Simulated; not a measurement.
Job for the program: R-CCSD(T)/aug-cc-pVDZ on CH3F (SMILES CF) with ghost functions, monomers drawn apart or pushed together.

Input:
```yaml
crystal:
  periodic: [false, false, false]
  atoms:
    - {symbol: C, position_ang: [0.46697858, -0.27988513, 4.10741266]}
    - {symbol: F, position_ang: [-0.46870309, 0.65919200, 3.64869470]}
    - {symbol: H, position_ang: [-0.06466544, -1.03284284, 4.68796420]}
    - {symbol: H, position_ang: [0.94927814, -0.72883809, 3.24067497]}
    - {symbol: H, position_ang: [1.19288336, 0.24197153, 4.72996820]}
basis:
  gaussian:
    orbitals: aug-cc-pVDZ
    ghost_atoms:
      - {symbol: O, position_ang: [-0.12139854, -0.06330217, 0.58278213]}
      - {symbol: H, position_ang: [0.00780982, 0.63656445, -0.06439309]}
      - {symbol: H, position_ang: [-0.47988093, 0.37229124, 1.36722086]}
magnetization: {spin_polarized: false}
correlation: {method: ccsd_t, electrons: outside_noble_gas}
scf: {lower_state_search: off}
```

The head of its log:

```
WARN dft: RAYON_NUM_THREADS=2 ignored (pool sized by the plan → 2); use --threads N
Functional definition: HF
these checks for a lower state are left out or cut short: stability, starts, cluster_reference, orbital_swaps, neighbouring_geometries, increment
integrals: 0.17 GiB planned
995 factors; integrals over basis functions are off by at most 1.0e-3 eV
mean field: 0.21 GiB planned
mean field evaluation 1: about -3782.9975 eV, gradient 2.1e1 eV
mean field evaluation 2: about -3782.9979 eV, gradient 2.1e1 eV
mean field evaluation 4: about -3783.9275 eV, gradient 2.4e0 eV
mean field evaluation 8: about -3783.9417 eV, gradient 3.3e-5 eV
mean field -3783.94167575 eV, -139.0572917361 hartree, gradient 1.3e-6 eV, S^2 0.000000; 0 other end points of the search recorded, 0 dependent functions left out
2 core orbitals not correlated
reference -3783.94167575 eV, -139.0572917361 hartree; 7, 7 occupied and 105, 105 virtual orbitals, 995 factors
```

Question: Predict the final total energy.

Answer: -139.4473 hartree (reference determinant -139.0573, T1 diagnostic 0.012).
